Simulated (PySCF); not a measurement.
Molecule: SMILES CCCCS, C₄H₁₀S.

Geometry:
```
atom   x (Å)   y (Å)   z (Å)
  C1  -2.060   0.671   0.467
  C2  -0.928   0.041  -0.328
  C3   0.367  -0.079   0.466
  C4   1.497  -0.705  -0.332
  S5   3.038  -0.952   0.602
  H6  -2.290   0.082   1.370
  H7  -2.983   0.743  -0.127
  H8  -1.798   1.689   0.798
  H9  -0.742   0.633  -1.242
 H10  -1.233  -0.961  -0.677
 H11   0.679   0.923   0.814
 H12   0.199  -0.676   1.379
 H13   1.710  -0.124  -1.244
 H14   1.218  -1.718  -0.666
 H15   3.295   0.356   0.824
```

Geometry PBE0-D3(BJ)/def2-SVP throughout; GIAO in PySCF 2.14, gas phase, one conformer, non-relativistic; equivalent atoms averaged; functional PBE0.

For orientation, cc-pVDZ gives these shifts δ (against TMS, CS2 at the same level): C4 31.8, C3 42.8, C2 27.4, C1 16.7, S5 -75.8, H13/H14 2.10, H11/H12 1.32, H6/H7/H8 0.91, H15 1.03 ppm.

A run gave: C4 30.2, C3 40.9, C2 24.9, C1 17.8, S5 -102.9, H13/H14 2.01, H11/H12 1.15, H6/H7/H8 1.10, H15 0.92 ppm (shifts δ (against TMS, CS2 at the same level)).

Which basis set was used in that run?
A. pcSseg-1
B. 6-31G
C. aug-cc-pVDZ
D. pcSseg-0

Answers

D. S5 tells them apart best: pcSseg-0 gives -102.9, 6-31G gives -86.8, aug-cc-pVDZ gives -70.3, pcSseg-1 gives -78.8 ppm.

Wall time of the runs with 15 atoms in the input: PBE0/pcSseg-0 NMR shielding, 4.5 s; PBE0/6-31G NMR shielding, 5.8 s; PBE0/cc-pVDZ NMR shielding, 8.4 s; PBE0/pcSseg-1 NMR shielding, 15 s; PBE0/aug-cc-pVDZ NMR shielding, 18 s. They ran on one thread of Arm Neoverse V1 or Arm Neoverse V2 (where recorded). This isn't a like-for-like benchmark. Some hosts were shared with other jobs.
